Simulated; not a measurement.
**O3S: harmonic frequencies at the relaxed geometry from a Python script**

At which frequencies does O3S vibrate? Wanted for O3S: harmonic frequencies at the relaxed geometry. SMILES: O=S(=O)=O.

Computed with an electronic-structure code through its Python package. Level of theory: PBE/def2-SVP.

## (1) The structure

Bond lengths: O1–S2 1.658 Å, S2–O3 1.658 Å, S2–O4 1.658 Å. Angles: O1–S2–O3 97.8°, O1–S2–O4 97.8°, O3–S2–O4 97.8°.

No structure file is read: the coordinates are typed or built in the script.

## (2) The script

Contents of o3s.py:

```python
import itertools

import dft
from ase import Atoms
from ase.data import atomic_numbers, covalent_radii
import numpy as np


def main() -> None:
    atoms = Atoms(['O', 'S', 'O', 'O'], positions=[
        (-0.7179, -1.2466, -0.2283),
        (-0.0162, -0.0024, 0.613),
        (-0.713, 1.2512, -0.2184),
        (1.447, -0.0022, -0.1663),
    ])
    o3s = dft.Crystal.molecule_from_ase(atoms)

    base = o3s.calculation().basis(gaussian='def2-SVP').functional('PBE')
    symbols = [site.symbol for site in o3s.cartesian_sites]
    start = np.array([site.position_ang for site in o3s.cartesian_sites], dtype=float)
    summary = base.relax(force_tolerance=0.003, max_steps=100).run(threads=1).report
    end = np.array(summary['positions_ang'])

    radius = [covalent_radii[atomic_numbers[s]] for s in symbols]
    span = lambda where, i, j: np.linalg.norm(where[i] - where[j])
    bonded = [(i, j) for i, j in itertools.combinations(range(len(symbols)), 2) if min(span(start, i, j), span(end, i, j)) < 1.2 * (radius[i] + radius[j])]
    print('pair        before    after (A)')
    for i, j in bonded:
        print(f'{symbols[i]}{i}-{symbols[j]}{j}'.ljust(10), f'{span(start, i, j):8.4f} {span(end, i, j):8.4f}')
    for first, second in list(itertools.combinations(bonded, 2)):
        shared = set(first) & set(second)
        if shared and symbols[(j := shared.pop())] != 'H':
            i, k = sorted((set(first) | set(second)) - {j})
            u, v = end[i] - end[j], end[k] - end[j]
            angle = np.degrees(np.arccos(np.clip(u @ v / np.linalg.norm(u) / np.linalg.norm(v), -1, 1)))
            print(f'final angle {symbols[i]}{i}-{symbols[j]}{j}-{symbols[k]}{k}: {angle:.2f} deg')

    minimum = dft.Crystal.molecule()
    for symbol, place in zip(symbols, end):
        minimum = minimum.atom(symbol, place.tolist())
    vibrating = (
        minimum.calculation()
        .basis(gaussian='def2-SVP')
        .functional('PBE')
        .phonons(temperatures=(298.15, 498.15, 100))
    )
    vib = vibrating.run(threads=1).report['vibrations']
    sums = vib['harmonic_sums']
    modes = [m['omega_inv_cm'] for m in sums['modes_at_gamma'] if m['rigid_motion'] == 'no']
    print('frequencies (1/cm):', ' '.join(f'{w:.0f}' for w in modes))
    print('imaginary modes:', sum(w < 0 for w in modes), ' zero-point energy:', round(sums['zero_point_energy_ev'], 4), 'eV')
    print('T (K)   F_vib (eV)   S_vib (meV/K)   C_vib (meV/K)')
    for row in zip(sums['temperatures_k'], sums['vibrational_free_energy_ev'], vib['entropy_ev_per_k'], vib['heat_capacity_ev_per_k']):
        print(f'{row[0]:6.1f} {row[1]:11.4f} {1000 * row[2]:13.4f} {1000 * row[3]:15.4f}')


if __name__ == '__main__':
    main()
```

## (3) The calls as engine input

The engine receives this input (first run):

```yaml
crystal:
  periodic: [false, false, false]
  atoms:
    - { symbol: O, position_ang: [-0.7179, -1.2466, -0.2283] }
    - { symbol: S, position_ang: [-0.0162, -0.0024, 0.613] }
    - { symbol: O, position_ang: [-0.713, 1.2512, -0.2184] }
    - { symbol: O, position_ang: [1.447, -0.0022, -0.1663] }
basis:
  gaussian:
    orbitals: def2-SVP
hamiltonian:
  xc: pbe
relax:
  f_tol: 0.003
  max_steps: 100
```

## (4) Launch

On the command line:

```console
$ python o3s.py
```

Output:

```text
pair        before    after (A)
O0-S1        1.6578   1.4693
S1-O2        1.6578   1.4693
S1-O3        1.6578   1.4693
final angle O0-S1-O2: 120.00 deg
final angle O0-S1-O3: 120.00 deg
final angle O2-S1-O3: 120.00 deg
frequencies (1/cm): 444 473 473 987 1308 1308
imaginary modes: 0  zero-point energy: 0.3095 eV
T (K)   F_vib (eV)   S_vib (meV/K)   C_vib (meV/K)
 298.1      0.3005        0.1051          0.2027
 398.1      0.2866        0.1738          0.2732
 498.1      0.2658        0.2412          0.3277
```

It took 25 s on 1 thread of AMD EPYC 7R43 (Zen 3), shared host; peak memory 0.19 GiB.

## (5) Inputs of later runs

The engine's inputs for the other runs:

Run 2, against run 1:

```diff
@@ -4,4 +4,4 @@
-    - { symbol: O, position_ang: [-0.7179, -1.2466, -0.2283] }
-    - { symbol: S, position_ang: [-0.0162, -0.0024, 0.613] }
-    - { symbol: O, position_ang: [-0.713, 1.2512, -0.2184] }
-    - { symbol: O, position_ang: [1.447, -0.0022, -0.1663] }
+    - { symbol: O, position_ang: [-0.7369267312705593, -1.2709431729103267, -0.024423821126799597] }
+    - { symbol: S, position_ang: [-3.455019413736279e-05, -9.578614502209123e-06, -9.663174114710746e-06] }
+    - { symbol: O, position_ang: [-0.7318853281906375, 1.273977622962678, -0.01432621782918354] }
+    - { symbol: O, position_ang: [1.468746609655334, -0.0030248714378489057, 0.03875970213009776] }
@@ -13,3 +13,5 @@
-relax:
-  f_tol: 0.003
-  max_steps: 100
+phonons:
+  temperatures:
+    t_min: 298.15
+    t_max: 498.15
+    t_step: 100.0
```

## (6) What each run gave

The 2 runs, in the order started:

```csv
run,kind of run,energy from run 2 (eV),SCF cycles in all,CPU time (s)
1,relaxation,0.0000,153,11
2,phonons,0.0000,171,14
```

## (7) Path of the relaxation of run 1

Step by step:

```csv
step,energy from step 1 (eV),largest force component (eV/Å)
1,0.0000,4.0343
2,-0.2585,4.1435
3,-0.5553,6.4283
4,-1.9212,7.7699
5,-3.6266,4.0662
6,-4.2357,0.3919
7,-4.2411,0.0462
8,-4.2412,0.0006
```

Step 1 is the start.

Before: Bond lengths: O1–S2 1.658 Å, S2–O3 1.658 Å, S2–O4 1.658 Å. Angles: O1–S2–O3 97.8°, O1–S2–O4 97.8°, O3–S2–O4 97.8°.

After: Bond lengths: O1–S2 1.469 Å, S2–O3 1.469 Å, S2–O4 1.469 Å. Angles: O1–S2–O3 120.0°, O1–S2–O4 120.0°, O3–S2–O4 120.0°.

## (8) Harmonic frequencies

Frequencies (cm⁻¹; negative: imaginary): 444, 473, 473, 987, 1308, 1308.

## (9) Outcome

| quantity | value |
| --- | --- |
| runs compared | 2 |
| moves of the relaxation of run 1 | 7 |
| energy gained in run 1 | 4.241 eV |
| last largest force component of run 1 | 0.0006 eV/Å |
| highest frequency | 1308 cm⁻¹ |
| imaginary modes | 0 |
| zero-point energy | 0.310 eV |

**Reading.** Run 1: After 7 moves the largest shift is 0.613 Å, of atom 2 (S). All frequencies are real, so the geometry is a minimum. The values are harmonic; measured fundamentals also hold anharmonic shifts, mostly downward for stretches. The frequencies are harmonic and unscaled, in a modest basis.
